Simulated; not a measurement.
# ClHMgS: energy of protonation at one site in Python

The task is the energy of protonation at one site, for ClHMgS.

Program: the Python package of the program. Level of theory: PBE0/6-31G*. These are calculated values, not measurements.

### Step 1. Starting point

Bond lengths: S1–Mg2 2.391 Å, Mg2–Cl3 2.367 Å, S1–H4 1.432 Å. Angles: S1–Mg2–Cl3 179.5°, Mg2–S1–H4 95.4°.

The script holds or builds the structure itself.

### Step 2. Script

The input, clhmgs.py:

```python
"""Adding a proton to ClHMgS."""

import dft as az
from ase import Atoms
import numpy as np


def main() -> None:
    atoms = Atoms(["S", "Mg", "Cl", "H"], positions=[
        (-0.3293, 1.6589, -0.5395),
        (-0.2761, -0.6842, -0.0658),
        (-0.2021, -3.0048, 0.3955),
        (0.8631, 1.9698, 0.1894),
    ])
    molecule = az.Crystal.molecule_from_ase(atoms)

    calc = molecule.calculation()
    calc = calc.basis(gaussian="6-31G*").functional("pbe0")
    symbols = [site.symbol for site in molecule.cartesian_sites]
    start = np.array([site.position_ang for site in molecule.cartesian_sites], dtype=float)
    rep = calc.relax(force_tolerance=0.01).run(threads=1).report
    end = np.array(rep["positions_ang"])

    # put the proton on the side away from the neighbours, slightly off axis
    away = sum((end[0] - end[j]) / np.linalg.norm(end[0] - end[j]) for j in [1, 3]) + np.array([0.15, 0.1, -0.2])
    proton = end[0] + 1.4 * away / np.linalg.norm(away)
    acid = az.Crystal.molecule()
    for symbol, place in zip(symbols, end):
        acid = acid.atom(symbol, place.tolist())
    acid = acid.atom("H", proton.tolist())
    protonated = (
        acid.calculation()
        .basis(gaussian="6-31G*")
        .functional("pbe0")
        .charge(1)
        .relax(force_tolerance=0.01, max_steps=80)
    )
    after = protonated.run(threads=1).report
    xyz = np.array(after["positions_ang"])
    reach = np.linalg.norm(xyz[:-1] - xyz[-1], axis=1)
    print(f"base {rep['free_energy_ev']:.5f} eV, protonated {after['free_energy_ev']:.5f} eV")
    print(f"the proton ends {reach.min():.3f} A from {symbols[reach.argmin()]}{reach.argmin()}")
    print(f"electronic proton affinity {(rep['free_energy_ev'] - after['free_energy_ev']):.3f} eV")


if __name__ == "__main__":
    main()
```

### Step 3. Launch

The run is started by

```bash
> python clhmgs.py
```

Standard output:

```text
base -28809.85352 eV, protonated -28817.94232 eV
the proton ends 1.350 A from S0
electronic proton affinity 8.089 eV
```

Wall time 40 s (1 thread of Arm Neoverse V1, shared host); peak memory 0.2 GiB.

### Step 4. What the script built

Run 2 starts from these 5 atoms:

```xyz
5

S    -0.318    1.581   -0.515
Mg   -0.249   -0.660   -0.058
Cl   -0.189   -2.813    0.372
H     0.812    1.832    0.181
H    -1.002    2.434   -1.389
```

### Step 5. Run by run

The 2 runs, in the order started:

| run | system | energy (eV) | SCF cycles in all | CPU time (s) |
| --- | --- | --- | --- | --- |
| 1 | ClHMgS | -28809.8535 | 55 | 14 |
| 2 | ClH2MgS, charge +1 | -28817.9423 | 85 | 26 |

Totals carry meaning only in balanced differences at one level of theory.

### Step 6. The relaxation of run 1, step by step

The steps of the relaxation:

```csv
step,energy from step 1 (eV),largest force component (eV/Å)
1,0.0000,1.5160
2,-0.2646,0.5573
3,-0.2772,0.0846
4,-0.2778,0.0141
5,-0.2778,0.0036
```

Step 1 is the start.

Before: Bond lengths: S1–Mg2 2.391 Å, Mg2–Cl3 2.367 Å, S1–H4 1.432 Å. Angles: S1–Mg2–Cl3 179.5°, Mg2–S1–H4 95.4°.

After: Bond lengths: S1–Mg2 2.288 Å, Mg2–Cl3 2.196 Å, S1–H4 1.350 Å. Angles: S1–Mg2–Cl3 179.7°, Mg2–S1–H4 93.1°.

### Step 7. The relaxation of run 2, step by step

The steps of the relaxation:

```csv
step,E - E(step 1) (eV),largest force component (eV/Å)
1,0.0000,2.0874
2,-0.5402,0.9982
3,-0.8492,1.5892
4,-1.0485,1.1230
5,-1.1381,0.2796
6,-1.1544,0.1210
7,-1.1554,0.0119
8,-1.1555,0.0174
9,-1.1556,0.0055
```

Step 1 is the start.

Before: Bond lengths: S1–Mg2 2.288 Å, Mg2–Cl3 2.196 Å, S1–H4 1.350 Å, S1–H5 1.400 Å. Angles: S1–Mg2–Cl3 179.7°, Mg2–S1–H4 93.1°, Mg2–S1–H5 137.4°, H4–S1–H5 128.1°.

After: Bond lengths: S1–Mg2 2.513 Å, Mg2–Cl3 2.143 Å, S1–H4 1.350 Å, S1–H5 1.350 Å. Angles: S1–Mg2–Cl3 174.3°, Mg2–S1–H4 99.9°, Mg2–S1–H5 100.0°, H4–S1–H5 94.8°.

### Step 8. Summary of results

| quantity | value |
| --- | --- |
| electronic proton affinity | 8.089 eV |
| runs compared | 2 |
| moves of the relaxation of run 1 | 4 |
| energy gained in run 1 | 0.278 eV |
| last largest force component of run 1 | 0.0036 eV/Å |
| moves of the relaxation of run 2 | 8 |
| energy gained in run 2 | 1.156 eV |
| last largest force component of run 2 | 0.0055 eV/Å |

In words: Run 1: The relaxation took 4 moves; the largest shift is 0.193 Å, of atom 3 (Cl). Run 2: After 8 moves the largest shift is 0.602 Å, of atom 5 (H). The proton is put on one chosen atom, which needn't be the most basic site, so the molecule's proton affinity can be higher; the ends are stationary points, not checked by frequencies, and zero-point and thermal terms count only where printed.
